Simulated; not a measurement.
Born–Oppenheimer molecular dynamics of CH$_{9}$AlSi (12 atoms, charge 0, multiplicity 1). It starts at the highest image of a converged band. Of that band: Neighbouring images differ by up to 2.1 eV, so the band resolves the path poorly. A vibrational analysis at the climbing image gives one clearly imaginary mode, 1776i cm⁻¹: a first-order saddle point.

Level of theory: UHF/def2-SVP.

| Quantity | Value |
| --- | --- |
| ensemble | NVE (velocity Verlet) |
| time step | 0.5 fs |
| steps asked | 200 |
| starting velocities drawn for | 300 K |
| seed | 9377 |

First frame:

```xyz
12
Properties=species:S:1:pos:R:3
Al -0.927 -0.250 -0.871
C 0.968 0.732 -1.179
H -0.882 -1.694 -1.490
H -2.097 0.800 -0.906
H 0.362 0.160 0.079
Si -0.289 -0.533 1.739
H 0.711 0.919 -2.228
H 1.869 0.119 -1.167
H 1.171 1.702 -0.723
H 0.894 -1.359 2.093
H -1.511 -1.302 2.095
H -0.268 0.707 2.557
```

(1) What does the run give?

(2) What happens to the structure?

(3) How do temperature and energy run in time?

Results:

(1) All steps were run.

```
steps done                                               : 200
time covered                                             : 100 fs
mean temperature over the second half                    : 1618 K
spread of the potential energy over the second half      : 11.9 meV per atom
mean potential energy of the second half above the start : -142.0 meV per atom
```

The conserved energy stayed within 0.67 meV per atom of its start (net change 0.027 meV per atom), so the integration is sound. The system heated up, since it started high on the potential surface and ran downhill. A run of 0.1 ps of so small a system gives no equilibrium averages. The orbitals stay closed-shell, which can raise the energy where a bond breaks towards radicals; this wasn't checked here.

(2) The step under study would form Al1–Si6, C2–H5 and break Al1–C2, H5–Si6. These pairs go: Al1–Si6 2.70 → 2.67 Å, C2–H5 1.51 → 1.10 Å, Al1–C2 2.16 → 5.81 Å, H5–Si6 1.91 → 6.87 Å. In the last frame they stand as after the step (other bonds may differ from the relaxed reactants and products). Also parted: Al1–H5 1.65 → 6.26 Å. It ends as AlH5Si + CH4. Pairs count as bonded within 1.25 times the sum of covalent radii (0.12 Å more for H–H). The details hang on the random start.

(3) 
```csv
time (fs),T (K),potential energy less start (eV),conserved less start (meV/atom)
0.0,300,0.000,0.00
8.0,281,0.027,0.13
16.0,1088,-1.025,-0.52
24.0,1387,-1.404,0.11
32.0,1670,-1.772,-0.13
40.0,1396,-1.415,0.14
48.0,1603,-1.686,-0.21
56.0,1459,-1.495,0.27
64.0,1749,-1.874,-0.09
72.0,1644,-1.736,0.03
80.0,1612,-1.695,0.08
88.0,1656,-1.755,-0.16
96.0,1467,-1.508,0.08
```

Run time: 2.6 min on 2 threads of Arm Neoverse V2, with other jobs on the host, peak memory 0.2 GiB.
